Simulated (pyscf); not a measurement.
Thermochemistry of product channels of InH (SMILES [InH]) [singlet] + HO–SiH₃ (SMILES O[SiH3]) on the singlet surface, in eV, from ωB97M-D3(BJ)/def2-TZVP energies (ideal gas, 1 atm, RRHO with modes under 100 cm⁻¹ raised to 100, one conformer, R ln 2 for chiral ones without a mode under 150 cm⁻¹). Structures and frequencies: ωB97X-D3(BJ)/def2-SVP in PySCF.

| products | ΔE | ΔH(298 K) | ΔG(900 K) | ΔG(1200 K) |
|---|---|---|---|---|
| H₃Si–O–In (SMILES [SiH3][O][In]) [singlet] + H₂ (SMILES [H][H]) | -1.20 | -1.26 | -1.03 | -0.97 |
| H₃Si–O–InH₂ (SMILES [SiH3][O][InH2]) | -0.55 | -0.59 | +0.55 | +0.90 |

The channel to H₃Si–O–InH₂ turns unfavourable between 298 and 1200 K (ΔG from -0.20 eV to +0.90 eV).

These are energies of the channels, which say nothing of barriers. Elements past Kr carry the def2 core potentials, without spin-orbit coupling.
